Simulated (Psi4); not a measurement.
# triplet C3H5Cl at UHF/3-21G

We compute energy and gradient of triplet C3H5Cl. Input form: a QCSchema input.

Program for the calculation: Psi4 1.11.

1 further run of the same task is left out (set aside as unsound or not needed).

## Step 1: The system as given

C3H5Cl: 9 atoms, total charge 0, spin state triplet. As SMILES of the parent species, `C=CCCl`. The shape is that of a PBE0-D4/def2-TZVP optimisation. That shape belongs to the parent species and isn't relaxed for this state.

Bond lengths: C1–C2 1.325 Å, C2–C3 1.483 Å, C3–Cl4 1.795 Å, C1–H5 1.083 Å, C1–H6 1.085 Å, C2–H7 1.087 Å, C3–H8 1.089 Å, C3–H9 1.090 Å. Some angles: C1–C2–C3 123.4°, C2–C3–Cl4 111.0°, C1–C2–H7 120.5°, C3–C2–H7 116.1°, C2–C1–H5 121.5°, C2–C1–H6 121.4°, C2–C3–H8 111.7°, C2–C3–H9 111.8°, Cl4–C3–H8 107.1°, Cl4–C3–H9 105.6°.

## Step 2: Energy and gradient at UHF/3-21G

c3h5cl.json

```json
{
  "schema_name": "qcschema_input",
  "schema_version": 1,
  "molecule": {
    "schema_name": "qcschema_molecule",
    "schema_version": 2,
    "symbols": ["C", "C", "C", "Cl", "H", "H", "H", "H", "H"],
    "geometry": [-0.55813061, 2.4853489, -0.84603039, 0.69959551, 0.32367229, -0.73366727, 0.15153714, -1.68470974, 1.14226385, -0.74226552, -4.57289156, -0.39544409, -0.08360148, 3.9288162, -2.21816053, -2.1086131, 2.88867315, 0.43492047, 2.23067051, -0.05894056, -2.04715921, -1.39903984, -1.16027294, 2.38959648, 1.8098663, -2.14969575, 2.27371847],
    "molecular_charge": 0,
    "molecular_multiplicity": 3,
    "fix_symmetry": "c1",
    "fix_com": true,
    "fix_orientation": true
  },
  "driver": "gradient",
  "model": {
    "method": "hf",
    "basis": "3-21G"
  },
  "keywords": {
    "reference": "uhf",
    "puream": true,
    "e_convergence": 1e-09,
    "d_convergence": 1e-08,
    "scf_type": "pk",
    "maxiter": 100
  }
}
```

Launch:

```
$ psi4 --qcschema c3h5cl.json -n 1 --memory 2200MB
```

stdout:

```text
[...]
  Running in c1 symmetry.
[...]
  Nuclear repulsion =  144.034804920934647
[...]
  Multiplicity = 3
[...]
  Nalpha       = 21
  Nbeta        = 19
[...]
    Number of basis functions: 50
[...]
   @UHF iter   1:  -572.80031386396672   -3.11675e-01   7.24924e-03 DIIS/ADIIS
[...]
   @UHF iter  17:  -573.00672012016673   -6.82121e-13   4.41679e-09 DIIS
[...]
   @S^2 Observed:                2.023124222E+00
[...]
    Orbital Energies [Eh]
    ---------------------
    Alpha Occupied:
       1A   -104.083619     2A    -11.244095     3A    -11.191530
       4A    -11.179473     5A    -10.479820     6A     -7.945783
       7A     -7.938958     8A     -7.938753     9A     -1.171865
      10A     -1.098940    11A     -0.933890    12A     -0.809995
      13A     -0.687925    14A     -0.637461    15A     -0.618387
      16A     -0.563526    17A     -0.526627    18A     -0.503654
      19A     -0.436651    20A     -0.432667    21A     -0.252534
    Alpha Virtual:
      22A      0.212141    23A      0.273083    24A      0.281648
      25A      0.308137    26A      0.326476    27A      0.349447
[...]
  @UHF Final Energy:  -573.00672012016673
   => Energetics <=
    Nuclear Repulsion Energy =            144.0348049209346470
    One-Electron Energy =               -1073.8805540834853218
    Two-Electron Energy =                 356.8390290423839133
    Total Energy =                       -573.0067201201667331
  UHF NO Occupations:
  HONO-2 :   19  A 1.9958163
  HONO-1 :   20  A 1.0000000
[...]
 Multipole Moments:
 ------------------------------------------------------------------------------------
     Multipole            Electronic (a.u.)      Nuclear  (a.u.)        Total (a.u.)
 ------------------------------------------------------------------------------------
 L = 1.  Multiply by 2.5417464519 to convert [e a0] to [Debye]
 Dipole X            :         10.7019951          -10.4112192            0.2907759
 Dipole Y            :         68.4952789          -67.5447077            0.9505712
 Dipole Z            :          8.8873535           -8.5142367            0.3731168
 Magnitude           :                                                    1.0617685
[...]
  -Total Gradient:
     Atom            X                  Y                   Z
    ------   -----------------  -----------------  -----------------
       1        0.112706321699    -0.190058272646     0.009717535841
       2       -0.116993279973     0.182119102786    -0.004294063093
       3       -0.015571909668    -0.042121809019    -0.028402098832
       4        0.013774722260     0.041904372135     0.020145318115
       5        0.003964839989     0.004841450108    -0.006483812122
       6       -0.005762695293    -0.000844461178     0.007054622917
       7        0.006633607335     0.000501187417    -0.006716871968
       8       -0.006048238869     0.003039181615     0.004595512654
       9        0.007296632522     0.000619248782     0.004383856490
[...]
```

The result, in JSON:

```text
{
 "driver": "gradient",
 "model": {
  "method": "hf",
  "basis": "3-21G"
 },
 "success": true,
 "return_result": [0.1127063216988144, -0.19005827264560327, 0.009717535841321161, -0.1169932799729427, 0.18211910278614563, -0.004294063092747852, -0.015571909667534887, -0.04212180901897733, -0.02840209883242928, 0.013774722259854084, 0.041904372135051784, 0.020145318114674605, 0.0039648399894640085, 0.004841450107612222, -0.006483812121672761, -0.005762695292781672, -0.0008444611784750242, 0.007054622916608133, 0.006633607335047587, 0.0005011874167059199, -0.006716871968347915, -0.006048238868549133, 0.0030391816151535134, 0.004595512654267497, 0.007296632521960833, 0.000619248782339113, 0.004383856490299987],
 "properties": {
  "calcinfo_nbasis": 50,
  "calcinfo_nmo": 50,
  "calcinfo_nalpha": 21,
  "calcinfo_nbeta": 19,
  "calcinfo_natom": 9,
  "nuclear_repulsion_energy": 144.03480492093465,
  "return_energy": -573.0067201201667,
  "return_gradient": [0.1127063216988144, -0.19005827264560327, 0.009717535841321161, -0.1169932799729427, 0.18211910278614563, -0.004294063092747852, -0.015571909667534887, -0.04212180901897733, -0.02840209883242928, 0.013774722259854084, 0.041904372135051784, 0.020145318114674605, 0.0039648399894640085, 0.004841450107612222, -0.006483812121672761, -0.005762695292781672, -0.0008444611784750242, 0.007054622916608133, 0.006633607335047587, 0.0005011874167059199, -0.006716871968347915, -0.006048238868549133, 0.0030391816151535134, 0.004595512654267497, 0.007296632521960833, 0.000619248782339113, 0.004383856490299987],
  "scf_one_electron_energy": -1073.8805540834853,
  "scf_two_electron_energy": 356.8390290423839,
  "scf_dipole_moment": [0.2907759168966688, 0.9505711681579783, 0.3731167664951762],
  "scf_total_energy": -573.0067201201667,
  "scf_total_gradient": [0.1127063216988144, -0.19005827264560327, 0.009717535841321161, -0.1169932799729427, 0.18211910278614563, -0.004294063092747852, -0.015571909667534887, -0.04212180901897733, -0.02840209883242928, 0.013774722259854084, 0.041904372135051784, 0.020145318114674605, 0.0039648399894640085, 0.004841450107612222, -0.006483812121672761, -0.005762695292781672, -0.0008444611784750242, 0.007054622916608133, 0.006633607335047587, 0.0005011874167059199, -0.006716871968347915, -0.006048238868549133, 0.0030391816151535134, 0.004595512654267497, 0.007296632521960833, 0.000619248782339113, 0.004383856490299987],
  "scf_iterations": 17
 }
}
```

Wall time 3.6 s (1 thread of Intel Xeon Platinum 8259CL at 2.50GHz (Skylake/Cascade Lake), shared host); peak memory 0.19 GiB.

## Step 3: Results

At UHF/3-21G:

| quantity | value |
| --- | --- |
| total energy | -573.00672 Eh |
| dipole moment | 2.70 D |
| HOMO energy (highest over α and β) | -6.87 eV |
| LUMO energy (lowest over α and β) | 0.89 eV |
| ⟨S²⟩ | 2.023 |
| largest force on an atom | 11.373 eV/Å |
